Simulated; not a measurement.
**BCCD(T)/def2-SVP run of C3H2ClF (SMILES FC1=CC1Cl)**

What is the energy change on altering one bond length of C3H2ClF at BCCD(T)/def2-SVP? 

The results are computed with an electronic-structure code.

70 further runs of the same task are left out: 70 set aside as unsound or not needed. Runs told in other sessions of the task aren't counted.

### 1 The system as given

C3H2ClF has 7 atoms, charge 0, and is taken as a singlet. As SMILES, `FC1=CC1Cl`. The shape is that of a PBE0-D4/def2-TZVP optimisation.

Bond lengths: F1–C2 1.299 Å, C2–C3 1.288 Å, C2–C4 1.439 Å, C3–C4 1.503 Å, C4–Cl5 1.797 Å, C3–H6 1.075 Å, C4–H7 1.086 Å. Some angles: F1–C2–C3 149.0°, F1–C2–C4 144.3°, C3–C2–C4 66.6°, C2–C3–C4 61.5°, C2–C4–C3 51.9°, C2–C4–Cl5 120.4°, C3–C4–Cl5 119.9°, C2–C3–H6 154.3°, C4–C3–H6 144.1°, C2–C4–H7 124.6°.

### 2 A single-point energy at BCCD(T)/def2-SVP

Input file run.yaml:

```yaml
crystal:
  periodic: [false, false, false]
  atoms:
    - {symbol: F, position_ang: [0.416000, -2.094500, -0.334400]}
    - {symbol: C, position_ang: [0.254800, -0.851400, 0.006900]}
    - {symbol: C, position_ang: [0.154700, 0.033300, 0.937200]}
    - {symbol: C, position_ang: [0.000700, 0.474100, -0.491600]}
    - {symbol: Cl, position_ang: [-1.623600, 0.912000, -1.122900]}
    - {symbol: H, position_ang: [0.123900, 0.365700, 1.959300]}
    - {symbol: H, position_ang: [0.734800, 1.092800, -1.000200]}
basis:
  gaussian: {orbitals: def2-SVP}
scf: {omitted_lower_state_checks: [cluster_reference, increment]}
correlation: {method: bccd_t, frozen_orbitals: {C: 1, Cl: 5, F: 1, H: 0}}
accuracy: high
```

Started as:

```bash
$ dft run run.yaml --threads 1 --pin off --max-ram 2610MiB --events-out events.jsonl --progress --plain --runs-dir runs
```

Output:

```text
Warning: RAYON_NUM_THREADS=1 ignored (pool sized by the plan → 1); use --threads N
Functional definition: HF
  name "HF"
  exchange = exact_x
  correlation = 0
these checks for a lower state are left out or cut short: cluster_reference, increment
1846 factors; integrals over basis functions are off by at most 3.8e-9 eV
mean field evaluation 1: about -18318.8861 eV, gradient 2.5e1 eV
mean field evaluation 2: about -18319.0014 eV, gradient 2.5e1 eV
mean field evaluation 4: about -18320.7375 eV, gradient 3.6e0 eV
mean field evaluation 8: about -18320.7817 eV, gradient 1.9e-1 eV
mean field evaluation 16: about -18320.7820 eV, gradient 7.6e-9 eV
mean field -18320.78200704 eV, -673.2763204866 hartree, gradient 7.6e-9 eV, S^2 0.000000; 0 other end points of the search recorded, 0 dependent functions left out
9 core orbitals not correlated: weight in the atoms' cores, before any rotation towards them, 1.000 or more for the frozen orbitals, at most 0.000 for the correlated occupied ones
reference -18320.78200704 eV, -673.2763204866 hartree; 14, 14 occupied and 61, 61 virtual orbitals, 1846 factors
second order -19.21254715 eV of doubles, -0.00000000 eV of singles
cycle   1  -19.44693965 eV  change   -2.3e-1 eV  update   9.7e-2
cycle   2  -19.86987735 eV  change   -4.2e-1 eV  update   3.3e-2
cycle   3  -19.99045466 eV  change   -1.2e-1 eV  update   1.7e-2
cycle   4  -19.98745861 eV  change    3.0e-3 eV  update   4.2e-3
cycle   5  -19.98601092 eV  change    1.4e-3 eV  update   1.6e-3
cycle   6  -19.98656655 eV  change   -5.6e-4 eV  update   5.5e-4
cycle   7  -19.98655558 eV  change    1.1e-5 eV  update   1.8e-4
cycle   8  -19.98645167 eV  change    1.0e-4 eV  update   5.5e-5
cycle   9  -19.98646025 eV  change   -8.6e-6 eV  update   2.1e-5
cycle  10  -19.98646219 eV  change   -1.9e-6 eV  update   5.9e-6
cycle  11  -19.98645909 eV  change    3.1e-6 eV  update   2.2e-6
cycle  12  -19.98646071 eV  change   -1.6e-6 eV  update   8.2e-7
cycle  13  -19.98646085 eV  change   -1.4e-7 eV  update   3.0e-7
cycle  14  -19.98646099 eV  change   -1.4e-7 eV  update   1.3e-7
cycle  15  -19.98646111 eV  change   -1.1e-7 eV  update   5.8e-8
cycle  16  -19.98646117 eV  change   -6.2e-8 eV  update   3.6e-8
cycle  17  -19.98646182 eV  change   -6.6e-7 eV  update   1.8e-7
cycle  18  -19.98646183 eV  change   -3.5e-9 eV  update   5.8e-8
cycle  19  -19.98646190 eV  change   -6.8e-8 eV  update   2.1e-8
cycle  20  -19.98646191 eV  change   -1.2e-8 eV  update   7.4e-9
cycle  21  -19.98646191 eV  change  -4.7e-10 eV  update   2.3e-9
perturbative correction -0.69093172 eV, -0.0253912723 hartree
Total energy: -18341.45940067 eV, -674.0362006868 hartree
Checks for a lower state left out: cluster_reference, increment
```

Run time: 13 s. Hardware: 1 thread of Intel Xeon 6975P-C (Granite Rapids), shared host; peak memory 0.63 GiB.

### 3 The distorted shape at the same level

Input file run.yaml:

```yaml
basis:
  gaussian: {orbitals: def2-SVP}
crystal:
  periodic: [false, false, false]
  atoms:
    - {symbol: F, position_ang: [0.195757, -2.280121, -0.181811]}
    - {symbol: C, position_ang: [0.034557, -1.037021, 0.159489]}
    - {symbol: C, position_ang: [-0.065543, -0.152321, 1.089789]}
    - {symbol: C, position_ang: [-0.219543, 0.288479, -0.339011]}
    - {symbol: Cl, position_ang: [-1.843843, 0.726379, -0.970311]}
    - {symbol: H, position_ang: [-0.096343, 0.180079, 2.111889]}
    - {symbol: H, position_ang: [0.734800, 1.092800, -1.000200]}
correlation: {method: bccd_t, frozen_orbitals: {C: 1, Cl: 5, F: 1, H: 0}}
scf: {omitted_lower_state_checks: [cluster_reference, increment]}
accuracy: high
```

Started as:

```bash
$ dft run run.yaml --threads 1 --pin off --max-ram 2610MiB --events-out events.jsonl --progress --plain --runs-dir runs
```

Output:

```text
Warning: RAYON_NUM_THREADS=1 ignored (pool sized by the plan → 1); use --threads N
[... 4 set-up lines as earlier in the session ...]
these checks for a lower state are left out or cut short: cluster_reference, increment
1844 factors; integrals over basis functions are off by at most 3.7e-9 eV
mean field evaluation 1: about -18317.6643 eV, gradient 2.5e1 eV
mean field evaluation 2: about -18317.7800 eV, gradient 2.5e1 eV
mean field evaluation 4: about -18319.5912 eV, gradient 3.7e0 eV
mean field evaluation 8: about -18319.6419 eV, gradient 2.2e-1 eV
mean field evaluation 16: about -18319.6423 eV, gradient 1.1e-8 eV
mean field -18319.64232671 eV, -673.2344380069 hartree, gradient 1.1e-8 eV, S^2 0.000000; 0 other end points of the search recorded, 0 dependent functions left out
9 core orbitals not correlated: weight in the atoms' cores, before any rotation towards them, 1.000 or more for the frozen orbitals, at most 0.000 for the correlated occupied ones
reference -18319.64232671 eV, -673.2344380069 hartree; 14, 14 occupied and 61, 61 virtual orbitals, 1844 factors
second order -19.36265434 eV of doubles, -0.00000000 eV of singles
cycle   1  -19.57126249 eV  change   -2.1e-1 eV  update   1.0e-1
cycle   2  -20.02073560 eV  change   -4.5e-1 eV  update   3.6e-2
cycle   3  -20.15591873 eV  change   -1.4e-1 eV  update   1.8e-2
cycle   4  -20.15307056 eV  change    2.8e-3 eV  update   4.4e-3
cycle   5  -20.15218207 eV  change    8.9e-4 eV  update   1.6e-3
cycle   6  -20.15289036 eV  change   -7.1e-4 eV  update   5.8e-4
cycle   7  -20.15285767 eV  change    3.3e-5 eV  update   2.0e-4
cycle   8  -20.15273179 eV  change    1.3e-4 eV  update   6.2e-5
cycle   9  -20.15274489 eV  change   -1.3e-5 eV  update   2.3e-5
cycle  10  -20.15274640 eV  change   -1.5e-6 eV  update   6.7e-6
cycle  11  -20.15274283 eV  change    3.6e-6 eV  update   2.6e-6
cycle  12  -20.15274448 eV  change   -1.7e-6 eV  update   9.9e-7
cycle  13  -20.15274415 eV  change    3.2e-7 eV  update   3.5e-7
cycle  14  -20.15274467 eV  change   -5.1e-7 eV  update   1.6e-7
cycle  15  -20.15274468 eV  change   -1.4e-8 eV  update   6.8e-8
cycle  16  -20.15274473 eV  change   -5.4e-8 eV  update   3.7e-8
cycle  17  -20.15274435 eV  change    3.8e-7 eV  update   1.4e-7
cycle  18  -20.15274438 eV  change   -2.5e-8 eV  update   3.5e-8
cycle  19  -20.15274435 eV  change    3.4e-8 eV  update   1.1e-8
cycle  20  -20.15274434 eV  change    6.3e-9 eV  update   3.9e-9
cycle  21  -20.15274434 eV  change    2.6e-9 eV  update   1.4e-9
perturbative correction -0.72313854 eV, -0.0265748512 hartree
Total energy: -18340.51820958 eV, -674.0016125525 hartree
Checks for a lower state left out: cluster_reference, increment
```

Wall time 13 s (1 thread of Intel Xeon 6975P-C (Granite Rapids), shared host); peak memory 0.62 GiB.

### 4 Results

At BCCD(T)/def2-SVP, 9 core orbitals frozen:

| quantity | value |
| --- | --- |
| first shape: total energy | -674.03620 Eh |
| first shape: correlation energy (9 core orbitals frozen) | -759.9 mEh |
| first shape: (T) correction | -25.39 mEh |
| distorted shape: total energy | -674.00161 Eh |
| distorted shape: correlation energy (9 core orbitals frozen) | -767.2 mEh |
| distorted shape: (T) correction | -26.57 mEh |
| energy change with the C4–H7 bond stretched from 1.086 to 1.412 Å | 0.941 eV |

What this shows: With the C4–H7 bond stretched from 1.086 to 1.412 Å the energy rises by 0.94 eV (21.7 kcal/mol). The first shape isn't relaxed at this level, so the change isn't measured from a minimum. The triples (first shape) make up 3.3 % of the correlation energy. The triples (distorted shape) make up 3.5 % of the correlation energy.
